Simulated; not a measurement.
Job for the program: R-B3LYP/def2-TZVPPD on ClH3S (a complex), monomers drawn apart or pushed together. Files ending in .json are basis or fitting sets from the Basis Set Exchange.

Input:
```yaml
crystal:
  periodic: [false, false, false]
  atoms:
    - {symbol: Cl, position_ang: [-0.23466976, 0.31584645, -0.70187454]}
    - {symbol: H, position_ang: [-0.51165338, 0.48619689, 0.55671537]}
    - {symbol: S, position_ang: [-1.06958625, 0.67947121, 3.84685623]}
    - {symbol: H, position_ang: [0.22441213, 0.44492255, 4.12112632]}
    - {symbol: H, position_ang: [-1.38413967, -0.62503915, 3.90992817]}
basis:
  gaussian:
    orbitals: def2-TZVPPD.json
hamiltonian:
  xc: {name: B3LYP}
scf: {lower_state_search: off}
```

It printed:

```
WARN dft: RAYON_NUM_THREADS=1 ignored (pool sized by the plan → 1); use --threads N
Functional definition: B3LYP
these checks for a lower state are left out or cut short: stability, starts, cluster_reference, orbital_swaps, neighbouring_geometries, increment
integrals: 0.06 GiB planned
855 factors; their error is unknown
mean field: 0.51 GiB planned
mean field evaluation 1: about -23408.2688 eV, gradient 1.7e1 eV
mean field evaluation 2: about -23408.4043 eV, gradient 1.8e1 eV
mean field evaluation 4: about -23409.0364 eV, gradient 5.7e-1 eV
mean field evaluation 8: about -23409.0819 eV, gradient 1.6e-2 eV
mean field evaluation 16: about -23409.0819 eV, gradient 7.1e-7 eV
mean field -23409.08187534 eV, -860.2678916732 hartree, gradient 7.1e-7 eV, S^2 0.000000; 0 other end points of the search recorded, 0 dependent functions left out
reference -23409.08217525 eV, -860.2679026948 hartree; 18, 18 occupied and 135, 135 virtual orbitals, 855 factors
Total energy: -23409.08217525 eV, -860.2679026948 hartree
Checks for a lower state left out: stability, starts, cluster_reference, orbital_swaps, neighbouring_geometries, increment
```

The run converged.

Cost: roughly 2.0 core-seconds.
